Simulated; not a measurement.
Structure relaxation of Tl2Au

The calculation used DFT PBE, scalar-relativistic, plane waves, PAW. Cutoff 420 eV, Γ-centred k mesh, Gaussian smearing, no spin polarisation in the final step.

The start puts Tl2Au on the MoSi2 (C11b) structure type (I4/mmm, No. 139), with Au in place of Mo, Tl in place of Si, at a guessed volume.

```
Tl Au
1.0
    -1.94808    1.94808    4.77887
     1.94808   -1.94808    4.77887
     1.94808    1.94808   -4.77887
Tl Au
2 1
Direct
  0.66500 0.66500 0.00000
  0.33500 0.33500 0.00000
  0.00000 0.00000 0.00000
```

Cell and atoms relax at zero pressure; the relaxation can't lower the symmetry of the start. After a coarse first stage the cell is made exact in the group found at 0.06 Å.

Energies over the elements count from the elements' standard structures at the same level, with no empirical corrections.

Task: What does it relax into?

Result: It keeps I4/mmm (No. 139), but not the shape of the type it started on. Conventional cell: a = 3.564 Å, c = 12.866 Å. Around Tl lie 4 Au at 3.13 Å and 9 Tl at 3.56–3.71 Å; around Au lie 8 Tl at 3.13 Å and 4 Au at 3.56 Å.

```cif
data_structure
_symmetry_space_group_name_H-M 'I4/mmm'
_symmetry_Int_Tables_number 139
_cell_length_a 3.5643
_cell_length_b 3.5643
_cell_length_c 12.8662
_cell_angle_alpha 90.000
_cell_angle_beta 90.000
_cell_angle_gamma 90.000
_cell_volume 163.45
loop_
_atom_site_label
_atom_site_type_symbol
_atom_site_symmetry_multiplicity
_atom_site_Wyckoff_symbol
_atom_site_fract_x
_atom_site_fract_y
_atom_site_fract_z
_atom_site_occupancy
Tl1 Tl 4 e 0.50000 0.50000 0.14397 1
Au1 Au 2 a 0.00000 0.00000 0.00000 1
```

Task: What are its volume, energy, density and gap?

Result: The volume per atom is 27.24 Å³. The density is 12.31 g/cm³. The energy over the elements is -0.02 eV/atom and the gap on the 18×18×18 mesh is 0 eV (a metal).

The final run used a 18×18×18 mesh on its 3-atom cell and 0.10 eV smearing. For metals, differences of a few meV/atom aren't resolved. Spin–orbit coupling is left out. A structure relaxed within its symmetry needn't be a true minimum.

Cost: 3 runs of about 10 core-minutes in all, on Arm Neoverse V1 (shared hosts).